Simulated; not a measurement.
Nudged elastic band run: CH3SSi

The input (input.yaml):

```yaml
crystal:
  periodic: [false, false, false]
  atoms:
    - { symbol: Si, position_ang: [-0.828986, 0.374753, -0.781802] }
    - { symbol: C, position_ang: [0.185148, -0.376511, 0.339549] }
    - { symbol: S, position_ang: [1.026362, -0.452103, 1.786255] }
    - { symbol: H, position_ang: [-1.542336, -0.418187, -1.809572] }
    - { symbol: H, position_ang: [-1.054523, 1.842628, -0.888632] }
    - { symbol: H, position_ang: [2.214343, -0.97057, 1.354201] }
magnetization:
  spin_polarized: true
  initial_magnetization: 1
basis:
  gaussian: { orbitals: def2-SVP }
hamiltonian:
  xc: b3lyp
  dispersion: d4
neb:
  order_check: false
  images: 2
  f_tol: 0.05
  max_iterations: 60
  climbing: true
  final_atoms:
    - { symbol: Si, position_ang: [-0.81165896, 0.38113542, -0.79801336] }
    - { symbol: C, position_ang: [0.42562041, -0.30254186, 0.12415597] }
    - { symbol: S, position_ang: [1.78162922, -0.24842948, 1.1063727] }
    - { symbol: H, position_ang: [-1.52056661, -0.41727092, -1.82460948] }
    - { symbol: H, position_ang: [-1.32231878, 1.77185967, -0.65199594] }
    - { symbol: H, position_ang: [1.44730271, -1.18474283, 2.04408911] }
  initial_path:
    images:
      - { positions_ang: [[-0.828986, 0.374753, -0.781802], [0.185148, -0.376511, 0.339549], [1.026362, -0.452103, 1.786255], [-1.542336, -0.418187, -1.809572], [-1.054523, 1.842628, -0.888632], [2.214343, -0.97057, 1.354201]] }
      - { positions_ang: [[-0.75913175, 0.3577149, -0.70994484], [0.03625864, -0.71113628, 0.38953596], [0.96751837, -0.46785728, 1.77429804], [-1.51960435, -0.32912007, -1.75548087], [-0.87099736, 1.81543903, -0.88924991], [2.14596445, -0.66503029, 1.19084062]] }
      - { positions_ang: [[-0.75335607, 0.35984237, -0.71534863], [0.11641611, -0.6864799, 0.31773829], [1.21927411, -0.39996611, 1.54767061], [-1.51234789, -0.32881471, -1.76049337], [-0.96026262, 1.79184958, -0.81037122], [1.89028436, -0.73642124, 1.42080332]] }
      - { positions_ang: [[-0.81165896, 0.38113542, -0.79801336], [0.42562041, -0.30254186, 0.12415597], [1.78162922, -0.24842948, 1.1063727], [-1.52056661, -0.41727092, -1.82460948], [-1.32231878, 1.77185967, -0.65199594], [1.44730271, -1.18474283, 2.04408911]] }
```

Run as:

```bash
$ dft run input.yaml --threads 1 --pin off --max-ram 2048MiB --backend cpu --events-out ev --progress --plain --runs-dir out
```

Output, in part (warnings, iteration lines, the closing report on the highest movable image, with atoms numbered from 0):

```
NEB end point (image 0): max|allowed force component| = 1.414e-2 eV/Å (the criterion of neb.relax_end_points is 1.000e-2)
NEB end point (image 3): max|allowed force component| = 1.090e-2 eV/Å (the criterion of neb.relax_end_points is 1.000e-2)
NEB iter   1: max|band force component| = 5.962e1 eV/Å  barrier→ = 15.8412 eV  barrier← = 15.8413 eV  Δτ_max = 0.1942 Å  (176 SCF iters)
NEB iter   2: max|band force component| = 4.727e1 eV/Å  barrier→ = 12.2446 eV  barrier← = 12.2446 eV  Δτ_max = 0.1429 Å  (78 SCF iters)
NEB iter   3: max|band force component| = 4.108e1 eV/Å  barrier→ = 11.1373 eV  barrier← = 11.1374 eV  Δτ_max = 0.1735 Å  (79 SCF iters)
NEB iter   4: max|band force component| = 3.347e1 eV/Å  barrier→ = 7.5773 eV  barrier← = 7.5773 eV  Δτ_max = 0.1797 Å  (81 SCF iters)
NEB iter   5: max|band force component| = 1.881e1 eV/Å  barrier→ = 3.4780 eV  barrier← = 3.4781 eV  Δτ_max = 0.1825 Å  (84 SCF iters)
NEB iter   6: max|band force component| = 9.855e0 eV/Å  barrier→ = 1.4908 eV  barrier← = 1.4909 eV  Δτ_max = 0.1882 Å  (91 SCF iters)
NEB iter   7: max|band force component| = 4.166e0 eV/Å  barrier→ = 0.5471 eV  barrier← = 0.5472 eV  Δτ_max = 0.1917 Å  (92 SCF iters)
NEB iter   8: max|band force component| = 3.564e0 eV/Å  barrier→ = 0.9786 eV  barrier← = 0.9786 eV  Δτ_max = 0.0694 Å  (101 SCF iters)
NEB iter   9: max|band force component| = 2.485e0 eV/Å  barrier→ = 0.5503 eV  barrier← = 0.5503 eV  Δτ_max = 0.0911 Å  (89 SCF iters)
NEB iter  10: max|band force component| = 1.141e0 eV/Å  barrier→ = 0.2675 eV  barrier← = 0.2676 eV  Δτ_max = 0.1355 Å  (86 SCF iters)
NEB iter  11: max|band force component| = 9.679e-1 eV/Å  barrier→ = 0.1903 eV  barrier← = 0.1903 eV  Δτ_max = 0.0958 Å  (81 SCF iters)
NEB iter  12: max|band force component| = 4.877e-1 eV/Å  barrier→ = 0.1561 eV  barrier← = 0.1562 eV  CI = image 2  Δτ_max = 0.1823 Å  (82 SCF iters)
NEB iter  13: max|band force component| = 1.227e0 eV/Å  barrier→ = 0.2083 eV  barrier← = 0.2083 eV  CI = image 1  Δτ_max = 0.0938 Å  (86 SCF iters)
NEB iter  14: max|band force component| = 6.667e-1 eV/Å  barrier→ = 0.2741 eV  barrier← = 0.2741 eV  CI = image 1  Δτ_max = 0.0650 Å  (83 SCF iters)
NEB iter  15: max|band force component| = 1.235e0 eV/Å  barrier→ = 0.3293 eV  barrier← = 0.3294 eV  CI = image 1  Δτ_max = 0.0326 Å  (84 SCF iters)
NEB iter  16: max|band force component| = 8.638e-1 eV/Å  barrier→ = 0.3079 eV  barrier← = 0.3079 eV  CI = image 1  Δτ_max = 0.0649 Å  (78 SCF iters)
NEB iter  17: max|band force component| = 4.286e-1 eV/Å  barrier→ = 0.2709 eV  barrier← = 0.2710 eV  CI = image 1  Δτ_max = 0.0599 Å  (77 SCF iters)
NEB iter  18: max|band force component| = 9.702e-2 eV/Å  barrier→ = 0.2605 eV  barrier← = 0.2605 eV  CI = image 1  Δτ_max = 0.0261 Å  (75 SCF iters)
NEB iter  19: max|band force component| = 1.089e-1 eV/Å  barrier→ = 0.2581 eV  barrier← = 0.2582 eV  CI = image 1  Δτ_max = 0.0131 Å  (72 SCF iters)
NEB iter  20: max|band force component| = 9.503e-2 eV/Å  barrier→ = 0.2592 eV  barrier← = 0.2592 eV  CI = image 1  Δτ_max = 0.0263 Å  (79 SCF iters)
NEB iter  21: max|band force component| = 6.867e-2 eV/Å  barrier→ = 0.2604 eV  barrier← = 0.2605 eV  CI = image 1  Δτ_max = 0.0262 Å  (75 SCF iters)
NEB iter  22: max|band force component| = 5.214e-2 eV/Å  barrier→ = 0.2598 eV  barrier← = 0.2599 eV  CI = image 1  Δτ_max = 0.0131 Å  (71 SCF iters)
NEB iter  23: max|band force component| = 7.620e-2 eV/Å  barrier→ = 0.2602 eV  barrier← = 0.2603 eV  CI = image 1  Δτ_max = 0.0131 Å  (72 SCF iters)
NEB iter  24: max|band force component| = 8.818e-2 eV/Å  barrier→ = 0.2598 eV  barrier← = 0.2598 eV  CI = image 1  Δτ_max = 0.0111 Å  (73 SCF iters)
NEB iter  25: max|band force component| = 4.786e-2 eV/Å  barrier→ = 0.2598 eV  barrier← = 0.2599 eV  CI = image 1  Δτ_max = 0.0000 Å  (188 SCF iters)
Total energy: -19789.69472757 eV, -727.2578673013 hartree
Atom 0 at    -0.864772     0.413901    -0.764692 Å, force     0.002721    -0.017824     0.004030 eV/Å
Atom 1 at     0.335366    -0.014837     0.358683 Å, force    -0.043322     0.027998    -0.047497 eV/Å
Atom 2 at     1.466350    -0.154962     1.606218 Å, force     0.032756    -0.012787     0.041432 eV/Å
Atom 3 at    -1.341796    -0.570870    -1.761129 Å, force    -0.001621     0.003242     0.000911 eV/Å
Atom 4 at    -1.365678     1.802151    -0.892736 Å, force     0.003769     0.001462    -0.000211 eV/Å
Atom 5 at     1.770539    -1.475374     1.453654 Å, force     0.005697    -0.002090     0.001335 eV/Å
Dipole moment:     0.014939    -0.155813    -0.029272 e Å
```

It converged. Another band between the same ends (9 images) ends at a top of the same energy, where a vibrational analysis finds 1 clearly imaginary mode. So few images can step over the top or miss a turn of the path.

Final band:

```tsv
image	path coordinate (Å)	energy (kJ/mol)
0	0.00	0.0
1	1.04	25.1
2	1.60	5.3
3	2.16	0.0
```

Time of the run: 2.8 min on 1 thread of Arm Neoverse V1, on a shared host, peak memory 0.16 GiB.
